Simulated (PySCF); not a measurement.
**Unknown compound**

An unknown has the formula C₃H₃F₃. Its calculated NMR data are:

1H NMR (500 MHz, computed): δ 2.02 (ddd, J = 16.4, 5.8, 4.9 Hz, 3H).

13C{1H} NMR (computed): δ 161.9 (C, ddd, J = 363.7, 349.7, 46.5 Hz), 131.2 (C, ddd, J = 306.0, 54.8, 20.2 Hz), 13.6 (CH3, dt, J = 22.5, 2.1 Hz).

Computed data (PySCF): PBE0-D3(BJ)/def2-SVP geometry, B3LYP/pcJ-1 coupling constants, shieldings: GIAO PBE0/pcSseg-1. No solvent, no relativistic terms, equivalent nuclei averaged, one conformer.

δ = σ(ref) − σ, references computed at the same level: 1H (σ = 31.27 ppm) and 13C (σ = 184.41 ppm) against TMS.

Which of these isomers gave the spectra?
A. C=CC(F)(F)F
B. FCC=C(F)F
C. F/C=C\C(F)F
D. C=C(F)C(F)F
E. F/C=C/C(F)F
F. CC(F)=C(F)F

Answers

F. 

- Rings plus π bonds: 1 (no ring in the answer).
- 3 carbon signals for 3 carbons: no two carbons are equivalent.
- Carbon types of the structure: 2 × C, 1 × CH3, which accounts for all hydrogens.
- δC 161.9, 131.2: fully substituted alkene carbon; an sp2 carbon of a C=C bond.
- δC 13.6: allylic methyl carbon; aliphatic region, no heteroatom directly attached.
- δH 2.02: hydrogen on an allylic methyl carbon; allylic position.

The others: F/C=C/C(F)F would give 3 signals for carbon-bound and other non-exchanging H, not 1; FCC=C(F)F would give 2 signals for carbon-bound and other non-exchanging H, not 1; C=C(F)C(F)F would give 3 signals for carbon-bound and other non-exchanging H, not 1; F/C=C\C(F)F would give 3 signals for carbon-bound and other non-exchanging H, not 1; C=CC(F)(F)F would give 3 signals for carbon-bound and other non-exchanging H, not 1.

Common functionals overestimate the size of one-bond C–F couplings by tens of Hz; these are unscaled. Splittings below 1 Hz are ignored in the labels, and close J values are merged. Shifts are as computed. Against solution values, carbons near 30 ppm lie about +2 ppm off and those near 130 ppm about +5 ppm. Of 1211 compounds with measured shifts, 218 miss one by over three times the rms of a fit or turn the order of signals round; such compounds aren't used in these exercises.

Wall-clock times with 9 atoms in the input: PBE0/pcSseg-1 NMR shielding (6 runs), 6.3 to 18 s each; B3LYP/pcJ-1 indirect spin-spin coupling, 28 s. They ran on one thread of various Arm Neoverse processors (where recorded). The times give a sense of scale, and aren't a controlled comparison. Some hosts were shared with other jobs, which can slow a run.
